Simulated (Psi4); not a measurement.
**CH5BN (SMILES B[N]C) at UBHLYP/def2-SVPD**

What is the vertical ionisation energy of CH5BN at UBHLYP/def2-SVPD? 

The calculation is run with Psi4 1.11.

## Step 1: The molecule

The species is CH5BN (8 atoms), meant as a doublet with charge 0. As SMILES, `B[N]C`. The coordinates come from a PBE0-D4/def2-TZVP relaxation.

Bond lengths: B1–N2 1.332 Å, N2–C3 1.390 Å, B1–H4 1.210 Å, B1–H5 1.203 Å, C3–H6 1.096 Å, C3–H7 1.096 Å, C3–H8 1.102 Å. Angles: B1–N2–C3 164.6°, N2–B1–H4 118.7°, N2–B1–H5 121.1°, N2–C3–H6 112.2°, N2–C3–H7 112.2°, N2–C3–H8 109.0°, H4–B1–H5 120.3°, H6–C3–H7 109.2°, H6–C3–H8 107.0°, H7–C3–H8 107.0°.

## Step 2: Energy and forces at UBHLYP/def2-SVPD

File ch5bn.py:

```python
import psi4

psi4.set_memory('2200 MB')
psi4.set_num_threads(1)
psi4.set_output_file('run.log', False)

mol = psi4.geometry("""
0 2
B
N 1 1.332179
C 2 1.38977 1 164.57208
H 1 1.20999 2 118.68565 3 0.2536
H 1 1.203456 4 120.25709 2 -179.9902
H 3 1.095557 2 112.16523 1 -118.63753
H 3 1.095506 6 109.23966 2 125.02563
H 3 1.101909 7 107.02394 6 -115.53757
symmetry c1
no_reorient
no_com
""")

options = {'basis': 'def2-SVPD', 'reference': 'uks', 'puream': True, 'e_convergence': 1e-09, 'd_convergence': 1e-08, 'scf_type': 'pk', 'dft_radial_points': 99, 'dft_spherical_points': 590, 'maxiter': 100}
psi4.set_options(options)

e_tot, wfn = psi4.gradient("BHHLYP", return_wfn=True)
psi4.oeprop(wfn, "DIPOLE", "LOWDIN_CHARGES", "MULLIKEN_CHARGES")
print('gradient / Eh bohr^-1')
print(e_tot.np.round(6))
print(f'energy = {wfn.energy():.10f} Eh')
```

Started as:

```bash
$ python ch5bn.py
```

run.log (excerpt; [...] marks lines left out):

```text
[...]
  Running in c1 symmetry.
[...]
  Nuclear repulsion =   63.858630363550844
[...]
  Multiplicity = 2
[...]
  Nalpha       = 12
  Nbeta        = 11
[...]
    Number of basis functions: 100
[...]
   @UKS iter   1:  -120.36236878548331   -5.97782e-01   4.98584e-03 DIIS/ADIIS
[...]
   @UKS iter  14:  -120.51349786372768   -8.96705e-12   5.63104e-09 DIIS
[...]
   @S^2 Observed:                7.619810629E-01
[...]
    Orbital Energies [Eh]
    ---------------------
    Alpha Occupied:
       1A    -14.833987     2A    -10.646676     3A     -7.073620
       4A     -1.023149     5A     -0.789723     6A     -0.601369
       7A     -0.552169     8A     -0.531500     9A     -0.484533
      10A     -0.440075    11A     -0.348839    12A     -0.315816
    Alpha Virtual:
      13A      0.036848    14A      0.051904    15A      0.070754
      16A      0.114658    17A      0.120134    18A      0.134798
      19A      0.142790    20A      0.148552    21A      0.159712
      22A      0.174524    23A      0.190766    24A      0.207633
      25A      0.213145    26A      0.224784    27A      0.282225
[...]
  @UKS Final Energy:  -120.51349786372768
   => Energetics <=
    Nuclear Repulsion Energy =             63.8586303635508443
    One-Electron Energy =                -287.2169695390365405
    Two-Electron Energy =                 112.2822948033008572
    DFT Exchange-Correlation Energy =      -9.4374534915428434
    Empirical Dispersion Energy =           0.0000000000000000
    VV10 Nonlocal Energy =                  0.0000000000000000
    Total Energy =                       -120.5134978637276788
  UHF NO Occupations:
  HONO-2 :   10  A 1.9980554
  HONO-1 :   11  A 1.9979399
[...]
  -Total Gradient:
     Atom            X                  Y                   Z
    ------   -----------------  -----------------  -----------------
       1        0.000008180199     0.000249631802     0.005689784212
       2       -0.000023192525    -0.000270441939    -0.001202829079
       3        0.000043401981     0.001647295338    -0.004793262824
       4       -0.000002590732    -0.000884810403    -0.000494423255
       5        0.000002942104     0.000487925834    -0.000467448934
       6       -0.000741948951     0.000075418468     0.000342959274
       7        0.000716388232     0.000044585236     0.000336166940
       8       -0.000003185754    -0.001350361284     0.000589906736
[...]
 Multipole Moments:
 ------------------------------------------------------------------------------------
     Multipole            Electronic (a.u.)      Nuclear  (a.u.)        Total (a.u.)
 ------------------------------------------------------------------------------------
 L = 1.  Multiply by 2.5417464519 to convert [e a0] to [Debye]
 Dipole X            :          0.0009732           -0.0008773            0.0000959
 Dipole Y            :          0.7165828           -0.9056601           -0.1890773
 Dipole Z            :         -1.4364536            2.2256113            0.7891577
 Magnitude           :                                                    0.8114925
[...]
  Mulliken Charges: (a.u.)
   Center  Symbol    Alpha    Beta     Spin     Total
       1     B     2.83967  2.97308 -0.13341 -0.81276
       2     N     4.04365  3.14828  0.89537 -0.19192
       3     C     2.56308  2.67346 -0.11038  0.76346
       4     H     0.44378  0.32658  0.11720  0.22965
       5     H     0.42046  0.32591  0.09455  0.25363
       6     H     0.55318  0.53426  0.01891 -0.08744
       7     H     0.55320  0.53447  0.01872 -0.08767
       8     H     0.58299  0.48395  0.09904 -0.06694
   Total alpha = 12.00000, Total beta = 11.00000, Total charge = -0.00000
[...]
```

The script printed:

```text
gradient / Eh bohr^-1
[[ 8.000e-06  2.500e-04  5.690e-03]
 [-2.300e-05 -2.700e-04 -1.203e-03]
 [ 4.300e-05  1.647e-03 -4.793e-03]
 [-3.000e-06 -8.850e-04 -4.940e-04]
 [ 3.000e-06  4.880e-04 -4.670e-04]
 [-7.420e-04  7.500e-05  3.430e-04]
 [ 7.160e-04  4.500e-05  3.360e-04]
 [-3.000e-06 -1.350e-03  5.900e-04]]
energy = -120.5134978637 Eh
```

It took 99 s on 1 thread of Intel Xeon Platinum 8175M at 2.50GHz (Skylake/Cascade Lake), shared host; peak memory 1 GiB.

## Step 3: The singlet cation: the energy at BHLYP/def2-SVPD

File job.json:

```json
{
  "schema_name": "qcschema_input",
  "schema_version": 1,
  "molecule": {
    "schema_name": "qcschema_molecule",
    "schema_version": 2,
    "symbols": ["B", "N", "C", "H", "H", "H", "H", "H"],
    "geometry": [-0.7065686, 2.07132881, -1.82358571, 0.11054898, 0.52080852, -0.01644062, 0.64175099, -1.57962207, 1.46793925, -1.90446599, 1.19487383, -3.56288964, -0.27023084, 4.30177255, -1.7415716, -0.1821696, -1.42674322, 3.36106689, 2.67623014, -1.92411914, 1.63518002, -0.19086234, -3.26658058, 0.57523263],
    "molecular_charge": 1,
    "molecular_multiplicity": 1,
    "fix_symmetry": "c1"
  },
  "driver": "energy",
  "model": {
    "method": "bhhlyp",
    "basis": "def2-SVPD"
  },
  "keywords": {
    "puream": true,
    "e_convergence": 1e-09,
    "d_convergence": 1e-08,
    "scf_type": "pk",
    "dft_radial_points": 99,
    "dft_spherical_points": 590
  }
}
```

Started as:

```bash
$ psi4 --qcschema job.json -n 1 --memory 2200MB
```

stdout (excerpt; [...] marks lines left out):

```text
[...]
  Running in c1 symmetry.
[...]
  Nuclear repulsion =   63.858645296289922
[...]
  Multiplicity = 1
[...]
  Nalpha       = 11
  Nbeta        = 11
[...]
    Number of basis functions: 100
[...]
   @RKS iter   1:  -120.10609369763831   -3.41505e-01   2.87050e-03 DIIS/ADIIS
[...]
   @RKS iter  12:  -120.15733597378656   -3.26850e-12   5.37514e-09 DIIS
[...]
    Orbital Energies [Eh]
    ---------------------
    Doubly Occupied:
       1A    -15.180380     2A    -10.888798     3A     -7.356852
       4A     -1.291224     5A     -1.052934     6A     -0.859630
       7A     -0.778073     8A     -0.773421     9A     -0.742868
      10A     -0.673777    11A     -0.619904
[...]
  @RKS Final Energy:  -120.15733597378656
   => Energetics <=
    Nuclear Repulsion Energy =             63.8586452962899216
    One-Electron Energy =                -280.9455446107563716
    Two-Electron Energy =                 106.1697903618353820
    DFT Exchange-Correlation Energy =      -9.2402270211554942
    Empirical Dispersion Energy =           0.0000000000000000
    VV10 Nonlocal Energy =                  0.0000000000000000
    Total Energy =                       -120.1573359737865587
[...]
 Multipole Moments:
 ------------------------------------------------------------------------------------
     Multipole            Electronic (a.u.)      Nuclear  (a.u.)        Total (a.u.)
 ------------------------------------------------------------------------------------
 L = 1.  Multiply by 2.5417464519 to convert [e a0] to [Debye]
 Dipole X            :         -0.4528079            0.3450458           -0.1077621
 Dipole Y            :          1.8819197           -2.0721516           -0.1902318
 Dipole Z            :         -1.2916585            1.1664878           -0.1251707
 Magnitude           :                                                    0.2519296
[...]
```

The result, in JSON:

```text
{
 "driver": "energy",
 "model": {
  "method": "bhhlyp",
  "basis": "def2-SVPD"
 },
 "success": true,
 "return_result": -120.15733597378656,
 "properties": {
  "calcinfo_nbasis": 100,
  "calcinfo_nmo": 100,
  "calcinfo_nalpha": 11,
  "calcinfo_nbeta": 11,
  "calcinfo_natom": 8,
  "nuclear_repulsion_energy": 63.85864529628992,
  "return_energy": -120.15733597378656,
  "scf_one_electron_energy": -280.9455446107564,
  "scf_two_electron_energy": 106.16979036183538,
  "scf_xc_energy": -9.240227021155494,
  "scf_dipole_moment": [-0.10776206415825956, -0.19023182677237016, -0.1251706636818526],
  "scf_total_energy": -120.15733597378656,
  "scf_iterations": 12
 }
}
```

Run time: 44 s. Hardware: 1 thread of Intel Xeon Platinum 8175M at 2.50GHz (Skylake/Cascade Lake), shared host; peak memory 1 GiB.

## Step 4: What came out

Level: UBHLYP/def2-SVPD.

| quantity | value |
| --- | --- |
| doublet CH5BN: total energy | -120.51350 Eh |
| doublet CH5BN: dipole moment | 2.06 D |
| doublet CH5BN: HOMO energy (highest over α and β) | -8.59 eV |
| doublet CH5BN: LUMO energy (lowest over α and β) | -1.32 eV |
| doublet CH5BN: ⟨S²⟩ | 0.762 |
| doublet CH5BN: largest force on an atom | 0.293 eV/Å |
| singlet cation: total energy | -120.15734 Eh |
| singlet cation: HOMO energy | -16.87 eV |
| singlet cation: LUMO energy | -10.56 eV |
| singlet cation: HOMO–LUMO gap | 6.31 eV |
| vertical ionisation energy (to the singlet cation) | 9.692 eV |

What this shows: Removing an electron at fixed nuclei costs 9.69 eV (935 kJ/mol). The largest force (doublet CH5BN) is 0.29 eV/Å: the shape isn't a stationary point for this species at this level. 
